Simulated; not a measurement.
The input, for the program:

```yaml
crystal:
  periodic: [false, false, false]
  atoms:
    - {symbol: F, position_ang: [0.000000, 0.531807, 2.589900]}
    - {symbol: Ga, position_ang: [0.000000, -0.245165, 0.995240]}
    - {symbol: Ga, position_ang: [0.000000, 0.081069, -1.694897]}
    - {symbol: H, position_ang: [0.000000, 1.327290, -0.418434]}
basis:
  gaussian: {orbitals: cc-pVDZ}
magnetization: {spin_polarized: false, initial_magnetization: 2}
correlation: {method: bccd, electrons: outside_noble_gas}
scf: {lower_state_search: off}
```

```sh
$ dft run in.yaml --threads 1 --pin off --events-out ev --progress --plain --max-ram 2393MiB
```

Output:

```
these checks for a lower state are left out or cut short: stability, starts, cluster_reference, orbital_swaps, neighbouring_geometries, increment
823 factors; integrals over basis functions are off by at most 1.0e-3 eV
mean field evaluation 1: about -107384.2270 eV, gradient 3.2e1 eV
mean field evaluation 2: about -107384.2517 eV, gradient 3.2e1 eV
mean field evaluation 4: about -107386.7387 eV, gradient 1.7e0 eV
mean field evaluation 8: about -107386.8043 eV, gradient 5.1e-1 eV
mean field evaluation 16: about -107387.1318 eV, gradient 2.2e0 eV
mean field -107387.24791023 eV, -3946.4085710100 hartree, gradient 1.9e-6 eV, S^2 2.000000; 0 other end points of the search recorded, 0 dependent functions left out
29 core orbitals not correlated, not the lowest: weight in the atoms' cores, before any rotation towards them, 0.958 or more for the frozen orbitals, at most 0.038 for the correlated occupied ones
reference -107387.24791023 eV, -3946.4085710100 hartree; 8, 6 occupied and 36, 38 virtual orbitals, 823 factors
second order -7.74037215 eV of doubles, -0.03306289 eV of singles
cycle   1  -8.01145481 eV  change   -2.4e-1 eV  update   1.1e-1
cycle   2  -8.29829067 eV  change   -2.9e-1 eV  update   5.3e-2
cycle   3  -8.42807512 eV  change   -1.3e-1 eV  update   3.7e-2
cycle   4  -8.41884188 eV  change    9.2e-3 eV  update   2.0e-2
cycle   5  -8.42233044 eV  change   -3.5e-3 eV  update   1.5e-2
cycle   6  -8.43046621 eV  change   -8.1e-3 eV  update   1.2e-2
cycle   7  -8.43558250 eV  change   -5.1e-3 eV  update   1.0e-2
cycle   8  -8.44630663 eV  change   -1.1e-2 eV  update   9.1e-3
cycle   9  -8.47399416 eV  change   -2.8e-2 eV  update   7.2e-3
cycle  10  -8.47245446 eV  change    1.5e-3 eV  update   6.7e-3
cycle  11  -8.45838810 eV  change    1.4e-2 eV  update   5.8e-3
cycle  12  -8.46528723 eV  change   -6.9e-3 eV  update   3.1e-3
cycle  13  -8.45902981 eV  change    6.3e-3 eV  update   3.2e-3
cycle  14  -8.45322521 eV  change    5.8e-3 eV  update   2.2e-3
cycle  15  -8.45249512 eV  change    7.3e-4 eV  update   9.4e-4
cycle  16  -8.45152812 eV  change    9.7e-4 eV  update   5.2e-4
cycle  17  -8.45187307 eV  change   -3.4e-4 eV  update   2.3e-4
cycle  18  -8.45113790 eV  change    7.4e-4 eV  update   1.6e-4
cycle  19  -8.45141001 eV  change   -2.7e-4 eV  update   8.6e-5
cycle  20  -8.45140565 eV  change    4.4e-6 eV  update   3.4e-5
cycle  21  -8.45140757 eV  change   -1.9e-6 eV  update   1.7e-5
cycle  22  -8.45140653 eV  change    1.0e-6 eV  update   1.2e-5
Total energy: -107395.69931676 eV, -3946.7191544714 hartree
Checks for a lower state left out: stability, starts, cluster_reference, orbital_swaps, neighbouring_geometries, increment
```

The singles that turn the determinant into the Brueckner one have T1 = 0.086.

Ran on 1 thread of Arm Neoverse V1, shared host: 4.5 s wall, 0.2 GiB peak host memory.
